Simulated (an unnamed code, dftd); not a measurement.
Species: C4H6, charge 0, singlet. C4H6 (SMILES C1=CCC1).
B3LYP-D3(BJ)/def2-TZVP minimum from the unnamed code:
```
C
H 1 1.0921
H 1 1.0921 2 108.70
C 1 1.5154 2 115.86 3 -132.52
C 4 1.3350 1 94.44 2 -115.44
H 5 1.0824 4 133.44 1 -180.00
H 4 1.0824 5 133.44 6 0.00
C 5 1.5154 6 132.12 4 -180.00
H 8 1.0921 5 115.86 6 -64.56
H 8 1.0921 9 108.70 5 -132.52
```

Property: atomisation energy (electronic, to ground-state atoms), in kcal/mol. Radicals and triplets start from unrestricted determinants; spin-orbit coupling is neglected. Correlated methods leave the cores frozen. Rows without X2C or -DK are non-relativistic. CBS(X,Y): correlation extrapolated as X^-3, Hartree-Fock from the larger set (Q,5: extrapolated as (X+1)exp(-9√X)). A bracket is a step between two methods taken in the basis named. Functionals run without relativity, which enters their misses. Double hybrids freeze cores in their MP2 part. '+ core + X2C': CCSD(T) terms for core correlation (cc-pwCVTZ) and scalar relativity (cc-pVTZ-DK). For partners of very few electrons the exact lower level stands in for a higher one.

```tsv
level	program	atomisation energy (kcal/mol)	difference against the last row
r2SCANh/def2-TZVPD	unnamed code	996.4	-5.3
CAM-B3LYP/def2-TZVPD	unnamed code	999.5	-2.2
B2PLYP/def2-TZVPD	unnamed code	988.4	-13.3
B2GP-PLYP-D3(BJ)/def2-TZVPD	unnamed code + dftd3	988.8	-12.9
MP2/cc-pVDZ	unnamed code	944.9	-56.8
MP2/cc-pVTZ	unnamed code	991.6	-10.1
MP2/CBS(cc-pVTZ,cc-pVQZ)	unnamed code	1014.7	13.0
CCSDT(Q)/cc-pVDZ	unnamed code	930.3	-71.4
CCSD(T)/CBS(cc-pVQZ,cc-pV5Z) + [CCSDT(Q) - CCSD(T)]/cc-pVDZ + core + X2C	unnamed code	1001.7	0.0
```
